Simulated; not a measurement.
System: CCl₃, charge 0, multiplicity 2. SMILES: Cl[C](Cl)Cl
Structure (B3LYP-D3(BJ)/def2-TZVP minimum search):
```
C
Cl 1 1.7155
Cl 1 1.7155 2 117.13
Cl 1 1.7155 2 117.13 3 146.94
```
Charge 0, spin multiplicity 2.

Wanted: enthalpy of formation at 298 K, in kcal/mol. Set-up: non-relativistic; no dispersion term unless named; valence correlation only; UHF or UKS for open shells; spin-orbit terms left out. Basis-set limits of correlation are two-point, X^-3; Hartree-Fock from the larger set. The bracket is a focal-point correction in the basis named. Ab initio and DFT rows: single points at B3LYP-D3(BJ) geometries, with unscaled harmonic terms from B3LYP/6-31G* at its own minima, enthalpies of formation by atomisation with measured atoms.

```csv
species,coefficient,"E at B3LYP/STO-3G, Eh","E at wB97M-V/def2-TZVPD, Eh","H(298 K) - E, kcal/mol"
Cl[C](Cl)Cl,+1,-1403.09368,-1418.61939,7.85
C atom,-1,-37.35240,-37.84643,-
Cl atom,-3,-455.11819,-460.12609,-
```

The atoms take no thermal term, since their enthalpies of formation at 0 K are used: the result is the sum of coefficient times E, plus the molecule's thermal term, plus number times (enthalpy of formation minus H(298) - H(0)) over the atoms. Measured values of the atoms (G2/97 table in ASE), kcal/mol:

```tsv
atom	number	enthalpy of formation of the gas at 0 K	H(298) - H(0) of the element's standard state
C	1	169.98	0.25
Cl	3	28.59	1.10
```

Coupled cluster is a level with limits of its own, used here on species with T1 under 0.025 (0.045 for open shells) and stable references: RI-MP2/CBS(cc-pV(T+d)Z,cc-pV(Q+d)Z)+[CCSD(T)-MP2]/cc-pV(T+d)Z. Value to compare with, RI-MP2/CBS(cc-pV(T+d)Z,cc-pV(Q+d)Z)+[CCSD(T)-MP2]/cc-pV(T+d)Z: 16.7 kcal/mol. 1 Eh = 627.5095 kcal/mol.

### Question
Work the quantity out at each level, and compare with RI-MP2/CBS(cc-pV(T+d)Z,cc-pV(Q+d)Z)+[CCSD(T)-MP2]/cc-pV(T+d)Z.

### Answer

- B3LYP/STO-3G: the sum of coefficient times E is -0.38671 Eh, or -242.66 kcal/mol; the thermal terms add 7.85; the atoms' measured terms add 252.20. Result: 17.4 kcal/mol. Its difference against RI-MP2/CBS(cc-pV(T+d)Z,cc-pV(Q+d)Z)+[CCSD(T)-MP2]/cc-pV(T+d)Z is 0.7 kcal/mol.
- wB97M-V/def2-TZVPD: the sum of coefficient times E is -0.39469 Eh, or -247.67 kcal/mol; the thermal terms add 7.85; the atoms' measured terms add 252.20. Result: 12.4 kcal/mol. Its difference against RI-MP2/CBS(cc-pV(T+d)Z,cc-pV(Q+d)Z)+[CCSD(T)-MP2]/cc-pV(T+d)Z is -4.3 kcal/mol.
